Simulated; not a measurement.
Related cells compared by their volume per atom.

Cell A: HgTe (zinc blende, F-43m), 2 atoms in the cell, k-point mesh 10×10×10 on the run's own vectors.
```
CELL_PARAMETERS angstrom
      0.00000     3.27306     3.27306
      3.27306     0.00000     3.27306
      3.27306     3.27306     0.00000
ATOMIC_POSITIONS crystal
  Hg 0.00000 0.00000 0.00000
  Te 0.25000 0.25000 0.25000
```

Cell B: HgTe (P3₂21), 6 atoms in the cell; this is a cell whose start was taken from, or built on, an entry of a structure database, and that this text hasn't matched to a measured one, k-point mesh 12×12×4 on the run's own vectors.
```
HgTe
1.0
    4.52129     0.00000     0.00000
   -2.26064     3.91555     0.00000
    0.00000     0.00000    10.25360
Hg Te
3 3
Direct
  0.65160   0.65160   0.00000
  0.34840   0.00000   0.66667
  0.00000   0.34840   0.33333
  0.54400   0.54400   0.50000
  0.45600   0.00000   0.16667
  0.00000   0.45600   0.83333
```

Plane-wave PAW calculations with the program, its default PAW set. Each column's cells are at rest at that level. No structure search was made; lower ones may exist. The meshes named are those of the closing points.

Values (Å³):

```csv
cell,PBE+D3(BJ),r2SCAN+D4 (own geometry)
A,35.06,35.06
B,30.25,31.47
```

With PBE+D3(BJ) the value of A exceeds that of B by 4.81 Å³. With r2SCAN+D4 (own geometry) the value of A exceeds that of B by 3.59 Å³.
